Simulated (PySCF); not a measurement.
**Deuteron quadrupole couplings in `[H]/P=C(\F)C(C)C`**

C₄H₈FP.
Structure used (GFN2-xTB), in Å, numbered top down from 1:
```xyz
14
C4H8FP angstrom
C     -0.776    1.194   -0.767
C     -0.176   -0.193   -0.523
C     -1.033   -0.991    0.464
C      1.219   -0.063   -0.002
F      1.305    0.590    1.180
P      2.594   -0.649   -0.764
H     -1.786    1.102   -1.159
H     -0.814    1.756    0.163
H     -0.172    1.748   -1.483
H     -0.115   -0.736   -1.474
H     -2.044   -1.100    0.079
H     -1.078   -0.477    1.422
H     -0.609   -1.981    0.620
H      3.483   -0.200    0.219
```

Level: PBE0/pcSseg-1 (PySCF, non-relativistic); Q(2H) = 0.00286 b; rigid geometry, the same for H and D, with no vibrational averaging.

**Question.** Rank these positions by the coupling χzz of a deuteron there, largest first.
A. H12 (methyl hydrogen)
B. H14 (P–H hydrogen)
C. H10 (methine hydrogen)

**Answer.** A (209 kHz), C (194 kHz), B (131 kHz).

**Question.** Tabulate Vzz, the asymmetry η and χzz = 234.96 MHz × Q × Vzz for every hydrogen position.

**Answer.** 
```csv
atom,bonded to,bond length (Å),Vzz (au),η,χzz (kHz)
H7,C1,1.087,0.3160,0.03,212
H8,C1,1.088,0.3112,0.03,209
H9,C1,1.088,0.3121,0.03,210
H10,C2,1.096,0.2888,0.04,194
H11,C3,1.087,0.3159,0.03,212
H12,C3,1.088,0.3113,0.03,209
H13,C3,1.088,0.3121,0.03,210
H14,P6,1.399,0.1953,0.04,131
```

**Question.** Average by the element that carries the hydrogen.

**Answer.** on C: 208 kHz over 7 positions, mean bond length 1.089 Å; on P: 131 kHz over 1 position, mean bond length 1.399 Å.

**Question.** A static deuteron (I = 1) shows a doublet split by (3/2)χ, (3/4)χ(1 + η) and (3/4)χ(1 − η) with the field along z, y and x of the gradient. What are these for H9?

**Answer.** With |χ| = 209.7 kHz and η = 0.025: 315, 161 and 153 kHz, to first order and without motion.

Geometry: GFN2-xTB, one conformer, isolated molecule. GFN2-xTB bond lengths can be off by several hundredths of an ångström, more for odd bonds, and the gradients follow them. With so small a basis the couplings can be 20 % off.

Run time: the PBE0/pcSseg-1 NMR shielding run behind this (14 atoms in its input) took 43 s of wall time on one thread (processor not recorded).
